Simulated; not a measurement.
Related cells compared by their volume per atom.

Cell A: SiB6 (Pm-3m), 7 atoms in the cell; this is a cell from a database of computed structures that this text hasn't matched to a measured one, k-point mesh 8×8×8 on the run's own vectors.
```
CELL_PARAMETERS angstrom
      4.13276     0.00000     0.00000
      0.00000     4.13276     0.00000
      0.00000     0.00000     4.13276
ATOMIC_POSITIONS crystal
  Si 0.00000 0.00000 0.00000
  B  0.79983 0.50000 0.50000
  B  0.20017 0.50000 0.50000
  B  0.50000 0.79983 0.50000
  B  0.50000 0.20017 0.50000
  B  0.50000 0.50000 0.79983
  B  0.50000 0.50000 0.20017
```

Cell B: SiB6 (R-3m), 14 atoms in the cell; this is a structure built by hand that this text hasn't matched to a measured one, k-point mesh 8×8×8 on the run's own vectors.
```yaml
crystal:
  lattice:
    - [3.05090, 1.76144, 4.03694]
    - [-3.05090, 1.76144, 4.03694]
    - [0.00000, -3.52287, 4.03694]
  atoms:
    - { symbol: B, position: [0.27415, 0.82269, 0.82269] }
    - { symbol: B, position: [0.72585, 0.17731, 0.17731] }
    - { symbol: B, position: [0.82269, 0.82269, 0.27415] }
    - { symbol: B, position: [0.17731, 0.17731, 0.72585] }
    - { symbol: B, position: [0.82269, 0.27415, 0.82269] }
    - { symbol: B, position: [0.17731, 0.72585, 0.17731] }
    - { symbol: B, position: [0.67255, 0.98621, 0.98621] }
    - { symbol: B, position: [0.32745, 0.01379, 0.01379] }
    - { symbol: B, position: [0.98621, 0.98621, 0.67255] }
    - { symbol: B, position: [0.01379, 0.01379, 0.32745] }
    - { symbol: B, position: [0.98621, 0.67255, 0.98621] }
    - { symbol: B, position: [0.01379, 0.32745, 0.01379] }
    - { symbol: Si, position: [0.59670, 0.59670, 0.59670] }
    - { symbol: Si, position: [0.40330, 0.40330, 0.40330] }
```

Plane-wave PAW calculations with the program, its default PAW set. Each column's cells are at rest at that level. The structures are the rest points that the relaxations reached, not proven lowest. The meshes named are those of the closing points.

Values (Å³):

| cell | PBE | r2SCAN (own geometry) |
|---|---|---|
| A | 10.08 | 10.06 |
| B | 9.30 | 9.25 |

With PBE the value of A exceeds that of B by 0.78 Å³. With r2SCAN (own geometry) the value of A exceeds that of B by 0.81 Å³.
